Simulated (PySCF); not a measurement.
# CHFO (formyl fluoride) at FCI/STO-6G

What is the vertical singlet–triplet gap of CHFO (formyl fluoride) at FCI/STO-6G? 

The results are computed with PySCF 2.14.0.

4 further runs of the same task are left out: 4 set aside as unsound or not needed.

### Step 1. The system as given

CHFO: 4 atoms, total charge 0, spin state singlet. SMILES: `O=CF`. The shape is that of a PBE0-D4/def2-TZVP optimisation.

Bond lengths: O1–C2 1.174 Å, C2–F3 1.336 Å, C2–H4 1.097 Å. Angles: O1–C2–F3 122.9°, O1–C2–H4 127.8°, F3–C2–H4 109.3°.

### Step 2. A single-point energy at FCI/STO-6G

Input file start.xyz:

```xyz
4
CHFO
O     -0.889340     0.201180     0.827740
C     -0.046400     0.067520     0.021620
F      0.585200    -1.091810    -0.181820
H      0.350540     0.823120    -0.667550
```

Input file input.py:

```python
from pyscf import gto, mcscf
from pyscf import fci

molecule = gto.M(
    atom='start.xyz',
    max_memory=1860,
    verbose=4,
    charge=0,
    basis='sto-6g',
)

mf = molecule.RHF()
mf.conv_tol = 1e-10
mf.kernel()
if not mf.converged:
    mf = mf.newton().run(mf.mo_coeff, mf.mo_occ)

cas = mcscf.CASCI(mf, mf.mo_coeff.shape[-1] - 3, (molecule.nelec[0] - 3, molecule.nelec[1] - 3))  # full CI above the frozen core
cas.fcisolver = fci.direct_spin0.FCI(molecule)  # even spin states alone
cas.kernel()
print('<S^2> = %.4f' % cas.fcisolver.spin_square(cas.ci, cas.ncas, cas.nelecas)[0])
etot = cas.e_tot
print('E = %.10f Eh' % etot)
```

Command:

```sh
OMP_NUM_THREADS=1 python input.py
```

What it wrote:

```text
PySCF version 2.14.0

[INPUT] num. atoms = 4
[INPUT] num. electrons = 24
[INPUT] charge = 0
[INPUT] spin (= nelec alpha-beta = 2S) = 0
[INPUT] symmetry False subgroup None
[INPUT] Mole.unit = angstrom
[INPUT] Symbol           X                Y                Z      unit          X                Y                Z       unit  Magmom
[INPUT]  1 O     -0.889340000000   0.201180000000   0.827740000000 AA   -1.680609031621   0.380175101740   1.564201902347 Bohr   0.0
[INPUT]  2 C     -0.046400000000   0.067520000000   0.021620000000 AA   -0.087683292180   0.127594307931   0.040855878813 Bohr   0.0
[INPUT]  3 F      0.585200000000  -1.091810000000  -0.181820000000 AA    1.105867728095  -2.063221880061  -0.343590003968 Bohr   0.0
[INPUT]  4 H      0.350540000000   0.823120000000  -0.667550000000 AA    0.662424595705   1.555471367652  -1.261486674453 Bohr   0.0

[... 46 lines left out ...]
converged SCF energy = -211.835178856187
[... 1 line left out ...]
******** <class 'pyscf.mcscf.casci.CASCI'> ********
CAS (9e+9e, 13o), ncore = 3, nvir = 0
natorb = False
canonicalization = True
sorting_mo_energy = False
******** <class 'pyscf.fci.direct_spin0.FCISolver'> ********
max. cycles = 100
conv_tol = 1e-10
davidson only = False
linear dependence = 1e-14
level shift = 0.001
max iter space = 12
nroots = 1
pspace_size = 400
spin = None
Density matrix diagonal elements [1.99628033 1.99248685 1.98314715 1.98328597 1.98488967 1.96963342
 1.99036952 1.92884017 1.97136044 0.10362713 0.03941602 0.03513374
 0.02152958]
CASCI converged
CASCI E = -211.996221832609  E(CI) = -82.4802173261289  S^2 = 0.0000000
<S^2> = 0.0000
E = -211.9962218326 Eh
```

Wall time 7.2 s (1 thread of Intel Xeon Platinum 8259CL at 2.50GHz (Skylake/Cascade Lake), shared host); peak memory 0.23 GiB.

### Step 3. The triplet

Input file input.py:

```python
from pyscf import gto, scf, mcscf

mol = gto.M(
    atom='''
O     -1.680609     0.380175     1.564202
C     -0.087683     0.127594     0.040856
F      1.105868    -2.063222    -0.343590
H      0.662425     1.555471    -1.261487
''',
    max_memory=1860,
    unit='bohr',
    verbose=4,
    basis='sto-6g',
    charge=0,
    spin=2,
)

mf = scf.ROHF(mol)
mf.conv_tol = 1e-10
mf.kernel()
if not mf.converged:
    mf = mf.newton().run(mf.mo_coeff, mf.mo_occ)

cas = mcscf.CASCI(mf, mf.mo_coeff.shape[-1] - 3, (mol.nelec[0] - 3, mol.nelec[1] - 3))  # full CI above the frozen core
cas.fix_spin_(ss=2.0)
cas.kernel()
etot = cas.e_tot
print('E = %.10f Eh' % etot)
```

Command:

```sh
OMP_NUM_THREADS=1 python input.py
```

What it wrote:

```text
PySCF version 2.14.0

[INPUT] num. atoms = 4
[INPUT] num. electrons = 24
[INPUT] charge = 0
[INPUT] spin (= nelec alpha-beta = 2S) = 2
[INPUT] symmetry False subgroup None
[INPUT] Mole.unit = bohr
[INPUT] Symbol           X                Y                Z      unit          X                Y                Z       unit  Magmom
[INPUT]  1 O     -0.889339983267   0.201179946162   0.827740051675 AA   -1.680609000000   0.380175000000   1.564202000000 Bohr   0.0
[INPUT]  2 C     -0.046399845385   0.067519837050   0.021620064129 AA   -0.087683000000   0.127594000000   0.040856000000 Bohr   0.0
[INPUT]  3 F      0.585200143886  -1.091810063469  -0.181819997900 AA    1.105868000000  -2.063222000000  -0.343590000000 Bohr   0.0
[INPUT]  4 H      0.350540213944   0.823119805447  -0.667550172272 AA    0.662425000000   1.555471000000  -1.261487000000 Bohr   0.0

[... 50 lines left out ...]
converged SCF energy = -211.706027518027
[... 1 line left out ...]
******** <class 'pyscf.mcscf.casci.CASCI'> ********
CAS (10e+8e, 13o), ncore = 3, nvir = 0
natorb = False
canonicalization = True
sorting_mo_energy = False
******** <class 'pyscf.fci.addons.SpinPenaltyFCISolver'> ********
max. cycles = 200
conv_tol = 1e-08
davidson only = True
linear dependence = 1e-12
level shift = 0.001
max iter space = 12
nroots = 1
pspace_size = 400
spin = None
Density matrix diagonal elements [1.99627461 1.99372214 1.98135859 1.98304238 1.98814512 1.962747
 1.98976551 1.98945043 1.01294728 1.0190668  0.03630715 0.02889525
 0.01827771]
CASCI converged
CASCI E = -211.805150520242  E(CI) = -82.2892988036938  S^2 = 2.0000000
E = -211.8051505202 Eh
```

It took 9 s on 1 thread of Intel Xeon Platinum 8259CL at 2.50GHz (Skylake/Cascade Lake), shared host; peak memory 0.2 GiB.

### Step 4. What came out

At FCI/STO-6G, 3 core orbitals frozen:

| quantity | value |
| --- | --- |
| singlet: total energy | -211.99622 Eh |
| singlet: dipole moment (Hartree–Fock density) | 1.51 D |
| singlet: HOMO energy (Hartree–Fock orbitals) | -10.78 eV |
| singlet: LUMO energy (Hartree–Fock orbitals) | 7.60 eV |
| singlet: HOMO–LUMO gap (Hartree–Fock orbitals) | 18.38 eV |
| singlet: correlation energy (3 core orbitals frozen) | -161.0 mEh |
| triplet: total energy | -211.80515 Eh |
| triplet: dipole moment (Hartree–Fock density) | 0.92 D |
| triplet: correlation energy (3 core orbitals frozen) | -99.1 mEh |
| vertical energy of the triplet above the singlet | 5.199 eV |

At this shape the triplet lies 5.20 eV (502 kJ/mol) above the singlet. In a minimal basis such a difference can be off by several eV, whatever the method. Mulliken charges (singlet) of the mean-field density run from -0.24 on O1 to +0.32 on C2.
